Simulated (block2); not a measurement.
# DMRG/STO-3G run of CHF3 (trifluoromethane)

Aim: the vertical electron affinity of CHF3 (trifluoromethane) at DMRG/STO-3G, from 2 runs. 

Program for the calculation: block2 0.5.4.

2 further runs of the same task are left out: 2 that didn't finish.

**1. Starting point**

CHF3: 5 atoms, total charge 0, spin state singlet. As SMILES, `FC(F)F`. Geometry: relaxed at GFN2-xTB.

Bond lengths: F1–C2 1.328 Å, C2–F3 1.328 Å, C2–F4 1.328 Å, C2–H5 1.104 Å. Angles: F1–C2–F3 108.4°, F1–C2–F4 108.4°, F3–C2–F4 108.4°, F1–C2–H5 110.5°, F3–C2–H5 110.5°, F4–C2–H5 110.5°.

**2. A single-point energy at DMRG/STO-3G**

Input file prepare.py:

```python
from pyscf import ao2mo, cc, dft, gto, mcscf, mp, scf
from pyscf.tools import fcidump

mol = gto.M(atom=[
    ("F", (-0.667670, -0.332390, 1.075060)),
    ("C", (0.018950, 0.054610, 0.006800)),
    ("F", (1.042420, -0.774930, -0.157420)),
    ("F", (-0.771270, -0.038770, -1.056390)),
    ("H", (0.377570, 1.091490, 0.131950)),
], basis="sto-3g", charge=0, spin=0, verbose=3)
print("basis functions: %d" % (mol.nao))
mf = scf.RHF(mol)
mf.conv_tol = 1e-10
mf.max_cycle = 200
mf.kernel()
if not mf.converged:
    mf = mf.newton().run(mf.mo_coeff, mf.mo_occ)
print(f"E(HF): {mf.e_tot:.10f}")
# single-reference ladder for comparison
ref = mf
pt = mp.MP2(ref, frozen=4).run()
mycc = cc.CCSD(ref, frozen=4)
mycc.max_cycle = 150
mycc.kernel()
print("E(MP2): %.10f" % (pt.e_tot))
if mycc.converged:
    print("CCSD total energy: %.10f" % (mycc.e_tot))
    print("E(CCSD(T)): %.10f" % (mycc.e_tot + mycc.ccsd_t()))
    print(f"T1: {mycc.get_t1_diagnostic():.4f}")
# a few density functionals on the same geometry and basis
ks = dft.RKS(mol, xc="tpssh").set(conv_tol=1e-9, verbose=3).run()
if ks.converged:
    print("E(TPSSh): %.8f" % (ks.e_tot))
ks = dft.RKS(mol, xc="tpss").set(conv_tol=1e-9, verbose=3).run()
if ks.converged:
    print("E(TPSS): %.8f" % (ks.e_tot))
ks = dft.RKS(mol, xc="blyp").set(conv_tol=1e-9, verbose=3).run()
if ks.converged:
    print("E(BLYP): %.8f" % (ks.e_tot))
ks = dft.RKS(mol, xc="pbe").set(conv_tol=1e-9, verbose=3).run()
if ks.converged:
    print(f"E(PBE): {ks.e_tot:.8f}")
ks = dft.RKS(mol, xc="m062x").set(conv_tol=1e-9, verbose=3).run()
if ks.converged:
    print(f"E(M06-2X): {ks.e_tot:.8f}")
# natural orbitals of MP2 give a compact matrix product state
occ_no, mo = mcscf.addons.make_natural_orbitals(mp.MP2(mf, frozen=4).run())
mf.mo_coeff = mo
# FCIDUMP for the DMRG program
cas = mcscf.CASCI(mf, 17, 26)
h1, ecore = cas.get_h1eff()
fcidump.from_integrals("FCIDUMP", h1, cas.get_h2eff(), 17, 26, nuc=ecore, ms=0)
```

Input file dmrg.conf:

```
sym c1
orbitals FCIDUMP
nelec 26
spin 0
irrep 1
occ 2 2 2 2 2 2 2 2 2 2 2 2 2 0 0 0 0
cbias 0.2
schedule
0 75 1E-09 1E-04
2 112 1E-09 1E-04
6 150 1E-09 1E-05
9 150 1E-10 0.0
end
maxiter 15
sweep_tol 1E-07
fiedler
mem 2g
num_thrds 1
prefix ./tmp
outputlevel 1
```

Run with:

```sh
$ python prepare.py && block2main dmrg.conf
```

Log:

```text
$ python prepare.py
basis functions: 21
converged SCF energy = -332.09273247597
E(HF): -332.0927324760
E(RMP2) = -332.18697909119  E_corr = -0.0942466152198437
E(SCS-RMP2) = -332.193272683069  E_corr = -0.100540207098738
E(CCSD) = -332.2122011255876  E_corr = -0.119468649617148
E(MP2): -332.1869790912
CCSD total energy: -332.2122011256
CCSD(T) correction = -0.00373382229526874
E(CCSD(T)): -332.2159349479
T1: 0.0084
converged SCF energy = -333.425764817892
E(TPSSh): -333.42576482
converged SCF energy = -333.438197417117
E(TPSS): -333.43819742
converged SCF energy = -333.262150261696
E(BLYP): -333.26215026
converged SCF energy = -333.046859473597
E(PBE): -333.04685947
converged SCF energy = -333.404811569589
E(M06-2X): -333.40481157
E(RMP2) = -332.18697909119  E_corr = -0.0942466152198437
E(SCS-RMP2) = -332.193272683069  E_corr = -0.100540207098738

$ block2main dmrg.conf

********************************** INPUT START **********************************
sym                                                             c1
orbitals                                                   FCIDUMP
nelec                                                           26
spin                                                             0
irrep                                                            1
occ                              2 2 2 2 2 2 2 2 2 2 2 2 2 0 0 0 0
cbias                                                          0.2
maxiter                                                         15
sweep_tol                                                    1E-07
fiedler
mem                                                             2g
num_thrds                                                        1
prefix                                                       ./tmp
outputlevel                                                      1
schedule                  Sweep   0-   1 : Mmps =    75 Noise =    0.0001 DavTol =     1e-09
                          Sweep   2-   5 : Mmps =   112 Noise =    0.0001 DavTol =     1e-09
                          Sweep   6-   8 : Mmps =   150 Noise =     1e-05 DavTol =     1e-09
                          Sweep   9-  14 : Mmps =   150 Noise =         0 DavTol =     1e-10
********************************** INPUT END   **********************************

SPIN ADAPTED - REAL DOMAIN - DOUBLE PREC
qc mpo type =  QCTypes.Conventional
 UseMainStack = 0 MinDiskUsage = 1 MinMemUsage = 0 IBuf = 0 OBuf = 0
 FPCompression: prec = 1.00e-16 chunk = 1024
 IMain = 0 B / 134 MB DMain = 0 B / 687 MB ISeco = 0 B / 57.2 MB DSeco = 0 B / 1.01 GB
 OpenMP = 1 TBB = 0 BLIS = 0 MKL = GNU 2024.0.2 SeqType = Tasked AlignType = None MKLIntLen = 4
 THREADING = 2 layers : Global | Operator BatchedGEMM
 NUMBER : Global = 1 Operator = 1 Quanta = 0 MKL = 1
 COMPLEX = 1 SINGLE-PREC = 1 KSYMM = 0
using fiedler reorder =  [16  9 10 13 14 15 12 11  2  1  0  6  7  8  3  4  5]
read integral finished 0.06906028000003062
integral sym error =            0
MinMPOMemUsage =  False
MPS =  CCRRRRRRRRRRRRRRR 0 2 < N=26 S=0 PG=0 >
GS INIT MPS BOND DIMS =       1     3    10    35    80    80    86    84    83    83    81    83    76    80    35    10     3     1
pre-mpo memory usage =  169 MB
build mpo start ...
build mpo finished ... Tread = 0.000 Twrite = 0.000 T = 0.078
simpl mpo start ...
simpl mpo finished ... Tread = 0.000 Twrite = 0.000 T = 0.261
GS MPO BOND DIMS =      22    29    40    55    74    97   124   155   155   124    97    74    55    40    29    22     1
build 1pdm mpo 0.5169962429999941
build identity mpo 0.5214697030000934
memory usage =  205 MB
para mpo finished 0.5233595270001388
env init finished 1.206379262000155

Sweep =    0 | Direction =  forward | Bond dimension =   75 | Noise =  1.00e-04 | Dav threshold =  1.00e-09
Time elapsed =      2.017 | E =    -332.1855674555 | DW = 4.35184e-07

Sweep =    1 | Direction = backward | Bond dimension =   75 | Noise =  1.00e-04 | Dav threshold =  1.00e-09
Time elapsed =      4.612 | E =    -332.2148702167 | DE = -2.93e-02 | DW = 5.39631e-05

Sweep =    2 | Direction =  forward | Bond dimension =  112 | Noise =  1.00e-04 | Dav threshold =  1.00e-09
Time elapsed =      7.221 | E =    -332.2160195036 | DE = -1.15e-03 | DW = 2.66622e-05

Sweep =    3 | Direction = backward | Bond dimension =  112 | Noise =  1.00e-04 | Dav threshold =  1.00e-09
Time elapsed =     11.195 | E =    -332.2163753053 | DE = -3.56e-04 | DW = 2.86395e-05

Sweep =    4 | Direction =  forward | Bond dimension =  112 | Noise =  1.00e-04 | Dav threshold =  1.00e-09
Time elapsed =     14.163 | E =    -332.2164086337 | DE = -3.33e-05 | DW = 4.55103e-05

Sweep =    5 | Direction = backward | Bond dimension =  112 | Noise =  1.00e-04 | Dav threshold =  1.00e-09
Time elapsed =     17.699 | E =    -332.2164293236 | DE = -2.07e-05 | DW = 3.07758e-05

Sweep =    6 | Direction =  forward | Bond dimension =  150 | Noise =  1.00e-05 | Dav threshold =  1.00e-09
Time elapsed =     22.470 | E =    -332.2165451021 | DE = -1.16e-04 | DW = 1.25259e-05

Sweep =    7 | Direction = backward | Bond dimension =  150 | Noise =  1.00e-05 | Dav threshold =  1.00e-09
Time elapsed =     27.902 | E =    -332.2166201771 | DE = -7.51e-05 | DW = 1.38629e-05

Sweep =    8 | Direction =  forward | Bond dimension =  150 | Noise =  1.00e-05 | Dav threshold =  1.00e-09
Time elapsed =     32.540 | E =    -332.2166311002 | DE = -1.09e-05 | DW = 1.68410e-05

Sweep =    9 | Direction = backward | Bond dimension =  150 | Noise =  0.00e+00 | Dav threshold =  1.00e-10
Time elapsed =     37.950 | E =    -332.2166389321 | DE = -7.83e-06 | DW = 1.42534e-05

Sweep =   10 | Direction =  forward | Bond dimension =  150 | Noise =  0.00e+00 | Dav threshold =  1.00e-10
Time elapsed =     43.746 | E =    -332.2166400461 | DE = -1.11e-06 | DW = 1.42920e-05

Sweep =   11 | Direction = backward | Bond dimension =  150 | Noise =  0.00e+00 | Dav threshold =  1.00e-10
Time elapsed =     48.641 | E =    -332.2166425855 | DE = -2.54e-06 | DW = 1.43397e-05

Sweep =   12 | Direction =  forward | Bond dimension =  150 | Noise =  0.00e+00 | Dav threshold =  1.00e-10
Time elapsed =     54.047 | E =    -332.2166425999 | DE = -1.45e-08 | DW = 1.43395e-05

Final canonical form =  LLLLLLLLLLLLLLLLC 15
DMRG Energy = -332.216642599909619
```

It took 78 s on 1 thread of Intel Xeon at 2.50GHz (Skylake/Cascade Lake), shared host; peak memory 0.29 GiB.

**3. The doublet anion: the energy at DMRG/STO-3G**

Input file integrals.py:

```python
from pyscf import ao2mo, cc, dft, gto, mcscf, mp, scf
from pyscf.tools import fcidump

mol = gto.M(atom=[
    ("F", (-0.667670, -0.332390, 1.075060)),
    ("C", (0.018950, 0.054610, 0.006800)),
    ("F", (1.042420, -0.774930, -0.157420)),
    ("F", (-0.771270, -0.038770, -1.056390)),
    ("H", (0.377570, 1.091490, 0.131950)),
], basis="sto-3g", charge=-1, spin=1, verbose=4)
print("nao                           : %d" % (mol.nao))
mf = scf.ROHF(mol)
mf.conv_tol = 1e-10
mf.max_cycle = 200
mf.kernel()
if not mf.converged:
    mf = mf.newton().run(mf.mo_coeff, mf.mo_occ)
print("E(HF)                         : %.10f" % (mf.e_tot))
# MP2, CCSD and CCSD(T) with the same frozen core
ref = scf.UHF(mol).run(mf.make_rdm1(), conv_tol=1e-10)
pt = mp.MP2(ref, frozen=4).run()
mycc = cc.CCSD(ref, frozen=4)
mycc.max_cycle = 150
mycc.kernel()
print("MP2 total energy              : %.10f" % (pt.e_tot))
if mycc.converged:
    print(f"CCSD total energy             : {mycc.e_tot:.10f}")
    print("E(CCSD(T))                    : %.10f" % (mycc.e_tot + mycc.ccsd_t()))
# a few density functionals on the same geometry and basis
ks = dft.UKS(mol, xc="tpssh").set(conv_tol=1e-9, verbose=3).run(mf.make_rdm1())
if ks.converged:
    print(f"E(TPSSh)                      : {ks.e_tot:.8f}")
ks = dft.UKS(mol, xc="tpss").set(conv_tol=1e-9, verbose=3).run(mf.make_rdm1())
if ks.converged:
    print("E(TPSS)                       : %.8f" % (ks.e_tot))
ks = dft.UKS(mol, xc="blyp").set(conv_tol=1e-9, verbose=3).run(mf.make_rdm1())
if ks.converged:
    print("E(BLYP)                       : %.8f" % (ks.e_tot))
ks = dft.UKS(mol, xc="pbe").set(conv_tol=1e-9, verbose=3).run(mf.make_rdm1())
if ks.converged:
    print(f"E(PBE)                        : {ks.e_tot:.8f}")
ks = dft.UKS(mol, xc="m062x").set(conv_tol=1e-9, verbose=3).run(mf.make_rdm1())
if ks.converged:
    print("E(M06-2X)                     : %.8f" % (ks.e_tot))
# write the integrals of the correlated orbitals
cas = mcscf.CASCI(mf, 17, 27)
h1, ecore = cas.get_h1eff()
fcidump.from_integrals("FCIDUMP", h1, cas.get_h2eff(), 17, 27, nuc=ecore, ms=1)
# FCI check
ci = mcscf.CASCI(mf, 17, (14, 13))
ci.fix_spin_(ss=0.75)
ci.fcisolver.conv_tol = 1e-10
ci.fcisolver.max_cycle = 200
ci.kernel()
print("FCI energy                    : %.10f" % (ci.e_tot))
```

Input file block.conf:

```
sym c1
orbitals FCIDUMP
nelec 27
spin 1
irrep 1
occ 2 2 2 2 2 2 2 2 2 2 2 2 2 1 0 0 0
cbias 0.3
schedule
0 75 1E-08 1E-04
3 150 1E-08 1E-04
5 300 1E-08 1E-05
8 300 1E-09 0.0
end
maxiter 14
sweep_tol 1E-06
fiedler
mem 1g
num_thrds 1
prefix ./tmp
outputlevel 2
onepdm
```

Run with:

```sh
$ python integrals.py && block2main block.conf
```

Log:

```text
$ python integrals.py

[INPUT] verbose = 4
[INPUT] num. atoms = 5
[INPUT] num. electrons = 35
[INPUT] charge = -1
[INPUT] spin (= nelec alpha-beta = 2S) = 1
[INPUT] symmetry False subgroup None
[INPUT] Mole.unit = angstrom
[INPUT] Symbol           X                Y                Z      unit          X                Y                Z       unit  Magmom
[INPUT]  1 F     -0.667670000000  -0.332390000000   1.075060000000 AA   -1.261713441588  -0.628126066544   2.031568967475 Bohr   0.0
[INPUT]  2 C      0.018950000000   0.054610000000   0.006800000000 AA    0.035810310061   0.103197943662   0.012850137647 Bohr   0.0
[INPUT]  3 F      1.042420000000  -0.774930000000  -0.157420000000 AA    1.969888306769  -1.464405465709  -0.297480686529 Bohr   0.0
[INPUT]  4 F     -0.771270000000  -0.038770000000  -1.056390000000 AA   -1.457489068093  -0.073264681849  -1.996287780729 Bohr   0.0
[INPUT]  5 H      0.377570000000   1.091490000000   0.131950000000 AA    0.713503892852   2.062617167702   0.249349362136 Bohr   0.0

nuclear repulsion = 134.276546082747
number of shells = 13
number of NR pGTOs = 63
number of NR cGTOs = 21
basis = sto-3g
ecp = {}
CPU time:         1.29
nao                           : 21

******** <class 'pyscf.scf.rohf.ROHF'> ********
method = ROHF
initial guess = minao
damping factor = 0
level_shift factor = 0
DIIS = <class 'pyscf.scf.diis.CDIIS'>
diis_start_cycle = 1
diis_space = 8
diis_damp = 0
SCF conv_tol = 1e-10
SCF conv_tol_grad = None
SCF max_cycles = 200
direct_scf = True
direct_scf_tol = 1e-13
chkfile to save SCF result = tmpkg0aspbv
[... 306 lines left out ...]
integral sym error =            0
[... 64 lines left out ...]
 <-- Site =   11-  12 .. Mmps =   75 Ndav =   6 E =   -331.5806059812 Error = 1.40e-09 FLOPS = 1.21e+09 Tdav = 0.06 T = 0.15
[... 29 lines left out ...]
 --> Site =    9-  10 .. Mmps =   75 Ndav =   6 E =   -331.6182451168 Error = 5.77e-06 FLOPS = 2.81e+09 Tdav = 0.13 T = 0.25
[... 29 lines left out ...]
 <-- Site =    1-   2 .. Mmps =   94 Ndav =   1 E =   -331.6193934371 Error = 2.39e-14 FLOPS = 1.12e+09 Tdav = 0.00 T = 0.09
[... 38 lines left out ...]
 <-- Site =   12-  13 .. Mmps =   78 Ndav =   2 E =   -331.6195393228 Error = 7.68e-15 FLOPS = 1.96e+09 Tdav = 0.02 T = 0.11
[... 29 lines left out ...]
 --> Site =    8-   9 .. Mmps =  300 Ndav =   4 E =   -331.6199276820 Error = 2.14e-07 FLOPS = 6.47e+09 Tdav = 2.60 T = 5.51
[... 29 lines left out ...]
 <-- Site =    2-   3 .. Mmps =  300 Ndav =   1 E =   -331.6199414263 Error = 2.12e-11 FLOPS = 2.23e+09 Tdav = 0.04 T = 0.36
[... 38 lines left out ...]
 <-- Site =   13-  14 .. Mmps =   34 Ndav =   1 E =   -331.6199468681 Error = 0.00e+00 FLOPS = 8.26e+08 Tdav = 0.03 T = 0.19
[... 29 lines left out ...]
 --> Site =    7-   8 .. Mmps =  300 Ndav =   4 E =   -331.6199502908 Error = 2.23e-07 FLOPS = 7.54e+09 Tdav = 4.02 T = 5.82
[... 29 lines left out ...]
 <-- Site =    3-   4 .. Mmps =  188 Ndav =   4 E =   -331.6199468574 Error = 4.80e-18 FLOPS = 4.27e+09 Tdav = 0.49 T = 0.94
[... 65 lines left out ...]
 --> Site =   10-  11 .. Nterms =           13 Error =  0.000000000000/ 0.000000000000 FLOPS = 4.87e+09 Tmult = 0.01 T = 0.07
 --> Site =   11-  12 .. Nterms =           11 Error =  0.000000000000/ 0.000000000000 FLOPS = 3.88e+09 Tmult = 0.01 T = 0.06
 --> Site =   12-  13 .. Nterms =            9 Error =  0.000000000000/ 0.000000000000 FLOPS = 1.38e+09 Tmult = 0.01 T = 0.05
 --> Site =   13-  14 .. Nterms =            7 Error =  0.000000000000/ 0.000000000000 FLOPS = 1.31e+09 Tmult = 0.00 T = 0.04
 --> Site =   14-  15 .. Nterms =            5 Error =  0.000000000000/ 0.000000000000 FLOPS = 4.82e+08 Tmult = 0.00 T = 0.02
 --> Site =   15-  16 .. Nterms =            4 Error =  0.000000000000/ 0.000000000000 FLOPS = 5.50e+07 Tmult = 0.00 T = 0.01
[... 7 lines left out ...]
NPDM Sorting | Nsites =    17 | Nmaxops =  2 | DotSite = 2 | SymbolFree = T | Compressed = T | LowMem = F | Mem = 2.26 KB
 Site =     0 ..  T = 0.000
 Site =     1 ..  T = 0.000
 Site =     2 ..  T = 0.000
 Site =     3 ..  T = 0.000
 Site =     4 ..  T = 0.000
 Site =     5 ..  T = 0.000
 Site =     6 ..  T = 0.000
 Site =     7 ..  T = 0.000
 Site =     8 ..  T = 0.000
 Site =     9 ..  T = 0.000
 Site =    10 ..  T = 0.000
 Site =    11 ..  T = 0.000
 Site =    12 ..  T = 0.000
 Site =    13 ..  T = 0.000
 Site =    14 ..  T = 0.000
 Site =    15 ..  T = 0.000
Ttotal =      0.001

DMRG OCC =   1.997 1.997 1.998 1.987 1.988 1.989 1.989 1.996 1.996 1.996 1.989 1.988 1.985 0.044 0.993 0.040 0.027
```

Run time: 7.5 min. Hardware: 1 thread of Intel Xeon at 2.50GHz (Skylake/Cascade Lake), shared host; peak memory 0.55 GiB.

**4. Results**

Level: DMRG/STO-3G, 4 core orbitals frozen.

```
                                          quantity          value
                  run 1, DMRG/STO-3G: total energy  -332.21664 Eh
run 1, DMRG/STO-3G: T1 diagnostic of the CCSD step          0.008
                       doublet anion: total energy  -331.61996 Eh
 vertical electron affinity (to the doublet anion)     -16.237 eV
```

In words: The anion lies 16.24 eV (1567 kJ/mol) above the neutral: the electron isn't bound at this level, and such a value depends on the basis. Without diffuse functions anions come out too high. In a minimal basis such a difference can be off by several eV, whatever the method.
